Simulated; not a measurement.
hcp Cd was calculated with LDA (plane waves, PAW).

Run with plane-wave cutoff 520 eV, 24×24×12 k mesh (along the axes of the cell as run), Fermi–Dirac smearing of the program's default width, scalar-relativistic PAW data made under PBE.

Computed at the level's own relaxed cell.

Hill averages of the elastic tensor: K = 67.5 GPa, G = 29.1 GPa. Volume 20.060 Å³/atom, mean atomic mass 112.411 u.

Work out the density, the sound velocities of a polycrystal and the elastic Debye temperature, and Pugh's ratio at this level.

ρ = 1.66054 × 112.411/20.060 = 9.305 g/cm³. v_l = √[(K + 4G/3)/ρ] = 3.380 km/s and v_t = √(G/ρ) = 1.768 km/s. The mean follows from 3/v_m³ = 1/v_l³ + 2/v_t³: v_m = 1.978 km/s. Θ_D = (ħ/k_B) v_m (6π²/V)^(1/3) = 76.38 K Å s/km × 1.978 × 1.4345 Å⁻¹ = 217 K, counting all atoms of the cell. K/G = 2.32, to be set beside Pugh's rough bound of 1.75 between brittle and ductile metals.
